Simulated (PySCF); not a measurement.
Acid–base and redox partners of C=CC#N. All species are isolated molecules in the gas phase. One relaxed conformer stands for each flexible species; it need not be the lowest. Strings in code marks are SMILES.

The T1 excitation (TDA) from two functionals at the same geometries (r2SCAN-D4/def2-TZVP), both in PySCF: PBE-D3(BJ)/def2-TZVP and r2SCAN-D4/def2-TZVP. Excitations are Tamm–Dancoff values on a coarser integration grid. The basis has no diffuse functions, so Rydberg states are missing or too high.

```
species                                                       r2SCAN-D4/def2-TZVP (eV)
------------------------------------------------------------  ------------------------
neutral parent (`C=CC#N`)                                                         3.53
proton added at C1 (`C(#N)[CH+]C` (not the most basic site))                      2.77
proton added at N4 (`C=CC#[NH+]`)                                                 3.49
```

Question: What does PBE-D3(BJ)/def2-TZVP give for each?

Answer: 
- neutral parent (`C=CC#N`): 3.73
- proton added at C1 (`C(#N)[CH+]C` (not the most basic site)): 2.58
- proton added at N4 (`C=CC#[NH+]`): 3.67
Over these rows, drawn at random from the members with no instability flagged (it was tested for open shells, ions and some series alone), PBE minus r2SCAN-D4: mean +0.06 eV, from -0.19 eV to +0.21 eV.
